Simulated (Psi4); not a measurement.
# Si2NH6 (SMILES [SiH2]N[SiH3]): UCCSD/cc-pVDZ

What is the vertical ionisation energy of Si2NH6 at UCCSD/cc-pVDZ? Input form: an ASE script.

The calculation is run with Psi4 1.11.

3 further runs of the same task are left out: 3 set aside as unsound or not needed. Runs told in other sessions of the task aren't counted.

## Step 1: The structure to begin with

Si2NH6 has 9 atoms, charge 0, and is taken as a doublet. As SMILES, `[SiH2]N[SiH3]`. The coordinates come from a PBE0-D4/def2-TZVP relaxation. This is one conformer, not always the lowest.

Bond lengths: Si1–N2 1.730 Å, N2–Si3 1.731 Å, Si1–H4 1.491 Å, Si1–H5 1.494 Å, N2–H6 1.011 Å, Si3–H7 1.488 Å, Si3–H8 1.483 Å, Si3–H9 1.488 Å. Some angles: Si1–N2–Si3 128.1°, Si1–N2–H6 115.1°, Si3–N2–H6 116.2°, N2–Si1–H4 107.7°, N2–Si1–H5 108.7°, N2–Si3–H7 111.1°, N2–Si3–H8 107.0°, N2–Si3–H9 112.0°, H4–Si1–H5 110.7°, H7–Si3–H8 109.8°.

## Step 2: A single-point energy at UCCSD/cc-pVDZ

Input file h6nsi2_ase.py:

```python
import numpy as np
from ase.calculators.psi4 import Psi4
from ase import Atoms

a = Atoms(['Si', 'N', 'Si', 'H', 'H', 'H', 'H', 'H', 'H'], positions=[
    [-1.200900, 0.925300, -0.948400],
    [0.196900, 0.625800, 0.025200],
    [0.611700, -0.820500, 0.880200],
    [-1.616500, -0.372000, -1.554500],
    [-0.842900, 1.913400, -2.010900],
    [0.764100, 1.439300, 0.222200],
    [1.982600, -1.276500, 0.525400],
    [-0.378200, -1.853400, 0.488500],
    [0.571600, -0.627700, 2.355400],
])
calc = Psi4(atoms=a, method='ccsd', basis='cc-pVDZ', memory='2200MB', num_threads=1, charge=0, multiplicity=2, label='calc', reference='uhf')
calc.psi4.set_options({'puream': True, 'e_convergence': 1e-09, 'd_convergence': 1e-08, 'scf_type': 'pk', 'num_frozen_docc': 11, 'maxiter': 100})
a.calc = calc

print(f'energy: {a.get_potential_energy():.6f} eV')
```

The run is started by

```
$ python h6nsi2_ase.py
```

calc.dat:

```text
[...]
  Running in c1 symmetry.
[...]
  Nuclear repulsion =  147.533691464414403
[...]
  Multiplicity = 2
[...]
  Nalpha       = 21
  Nbeta        = 20
[...]
    Number of basis functions: 80
[...]
   @UHF iter   1:  -635.70189477976839   -6.53672e-01   4.99686e-03 DIIS/ADIIS
[...]
   @UHF iter  13:  -635.80034755961310   -6.25278e-12   8.52528e-09 DIIS
[...]
   @S^2 Observed:                7.546938579E-01
[...]
    Orbital Energies [Eh]
    ---------------------
    Alpha Occupied:
       1A    -68.798050     2A    -68.797895     3A    -15.547610
       4A     -6.145502     5A     -6.144206     6A     -4.256274
       7A     -4.250971     8A     -4.250458     9A     -4.250007
      10A     -4.248897    11A     -4.248298    12A     -1.144452
      13A     -0.740902    14A     -0.715324    15A     -0.602691
      16A     -0.531780    17A     -0.512466    18A     -0.484608
      19A     -0.471175    20A     -0.436267    21A     -0.305642
    Alpha Virtual:
      22A      0.131695    23A      0.170111    24A      0.189060
      25A      0.198157    26A      0.216438    27A      0.224716
[...]
  @UHF Final Energy:  -635.80034755961310
   => Energetics <=
    Nuclear Repulsion Energy =            147.5336914644144031
    One-Electron Energy =               -1173.3831110509042901
    Two-Electron Energy =                 390.0490720268767859
    Total Energy =                       -635.8003475596131011
  UHF NO Occupations:
  HONO-2 :   19  A 1.9996156
  HONO-1 :   20  A 1.9981990
  HONO-0 :   21  A 1.0000000
  LUNO+0 :   22  A 0.0018010
  LUNO+1 :   23  A 0.0003844
[...]
 Multipole Moments:
 ------------------------------------------------------------------------------------
     Multipole            Electronic (a.u.)      Nuclear  (a.u.)        Total (a.u.)
 ------------------------------------------------------------------------------------
 L = 1.  Multiply by 2.5417464519 to convert [e a0] to [Debye]
 Dipole X            :         -1.2365110            1.4243407            0.1878297
 Dipole Y            :          1.8294367           -1.5412695            0.2881672
 Dipole Z            :          0.0339679            0.1368717            0.1708397
 Magnitude           :                                                    0.3840658
[...]
      * MP2 total energy                      = -636.159321940512882
[...]
      * CCSD total energy                     = -636.208637294948289
```

On the terminal:

```text
energy: -17312.118821 eV
```

It took 18 s on 1 thread of AMD EPYC 9R45 (Zen 5), shared host; peak memory 0.48 GiB.

## Step 3: The singlet cation at the same level

Input file h6nsi2.xyz:

```xyz
9
H6NSi2
Si    -1.200900     0.925300    -0.948400
N      0.196900     0.625800     0.025200
Si     0.611700    -0.820500     0.880200
H     -1.616500    -0.372000    -1.554500
H     -0.842900     1.913400    -2.010900
H      0.764100     1.439300     0.222200
H      1.982600    -1.276500     0.525400
H     -0.378200    -1.853400     0.488500
H      0.571600    -0.627700     2.355400
```

Input file h6nsi2_ase.py:

```python
import numpy as np
from ase.calculators.psi4 import Psi4
from ase.io import read

atoms = read('h6nsi2.xyz')
calc = Psi4(atoms=atoms, method='ccsd', basis='cc-pVDZ', memory='2200MB', num_threads=1, charge=1, multiplicity=1, label='h6nsi2')
calc.psi4.set_options({'puream': True, 'e_convergence': 1e-09, 'd_convergence': 1e-08, 'scf_type': 'pk', 'num_frozen_docc': 11})
atoms.calc = calc

print(f'energy: {atoms.get_potential_energy():.6f} eV')
```

The run is started by

```
$ python h6nsi2_ase.py
```

h6nsi2.dat:

```text
[...]
  Running in c1 symmetry.
[...]
  Nuclear repulsion =  147.533691464414403
[...]
  Multiplicity = 1
[...]
  Nalpha       = 20
  Nbeta        = 20
[...]
    Number of basis functions: 80
[...]
   @RHF iter   1:  -635.42478148173666   -3.76559e-01   4.78754e-03 ADIIS/DIIS
[...]
   @RHF iter  12:  -635.52802243373128   -1.15961e-11   4.81707e-09 DIIS
[...]
    Orbital Energies [Eh]
    ---------------------
    Doubly Occupied:
       1A    -69.095876     2A    -68.963850     3A    -15.799146
       4A     -6.438063     5A     -6.312241     6A     -4.544422
       7A     -4.542268     8A     -4.541868     9A     -4.419497
      10A     -4.417809    11A     -4.417409    12A     -1.371881
      13A     -0.956934    14A     -0.923798    15A     -0.812411
      16A     -0.743175    17A     -0.713171    18A     -0.692700
      19A     -0.637435    20A     -0.601980
[...]
  @RHF Final Energy:  -635.52802243373128
   => Energetics <=
    Nuclear Repulsion Energy =            147.5336914644144031
    One-Electron Energy =               -1164.2315591646595294
    Two-Electron Energy =                 381.1698452665137893
    Total Energy =                       -635.5280224337312802
[...]
 Multipole Moments:
 ------------------------------------------------------------------------------------
     Multipole            Electronic (a.u.)      Nuclear  (a.u.)        Total (a.u.)
 ------------------------------------------------------------------------------------
 L = 1.  Multiply by 2.5417464519 to convert [e a0] to [Debye]
 Dipole X            :         -2.7211291            1.4243407           -1.2967884
 Dipole Y            :          2.9513838           -1.5412695            1.4101143
 Dipole Z            :         -1.0210854            0.1368717           -0.8842136
 Magnitude           :                                                    2.1099565
[...]
      * MP2 total energy                      = -635.891565861336858
[...]
      * CCSD total energy                     = -635.939298270565700
```

On the terminal:

```text
energy: -17304.789733 eV
```

Run time: 12 s. Hardware: 1 thread of AMD EPYC 9R45 (Zen 5), shared host; peak memory 0.47 GiB.

## Step 4: Summary of results

At UCCSD/cc-pVDZ, 11 core orbitals frozen:

| quantity | value |
| --- | --- |
| doublet Si2NH6: total energy | -636.20864 Eh |
| doublet Si2NH6: HOMO energy (Hartree–Fock orbitals) (highest over α and β) | -8.32 eV |
| doublet Si2NH6: LUMO energy (Hartree–Fock orbitals) (lowest over α and β) | 1.95 eV |
| doublet Si2NH6: correlation energy (11 core orbitals frozen) | -408.3 mEh |
| doublet Si2NH6: ⟨S²⟩ of the reference determinant | 0.755 |
| doublet Si2NH6: T1 diagnostic | 0.021 |
| singlet cation: total energy | -635.93930 Eh |
| singlet cation: HOMO energy (Hartree–Fock orbitals) | -16.38 eV |
| singlet cation: LUMO energy (Hartree–Fock orbitals) | -6.44 eV |
| singlet cation: HOMO–LUMO gap (Hartree–Fock orbitals) | 9.95 eV |
| singlet cation: correlation energy (11 core orbitals frozen) | -411.3 mEh |
| singlet cation: T1 diagnostic | 0.025 |
| vertical ionisation energy (to the singlet cation) | 7.329 eV |

**Reading.** Removing an electron at fixed nuclei costs 7.33 eV (707 kJ/mol). The T1 diagnostic (singlet cation) of 0.025 is above the customary mark for such species, so a single reference may not serve.
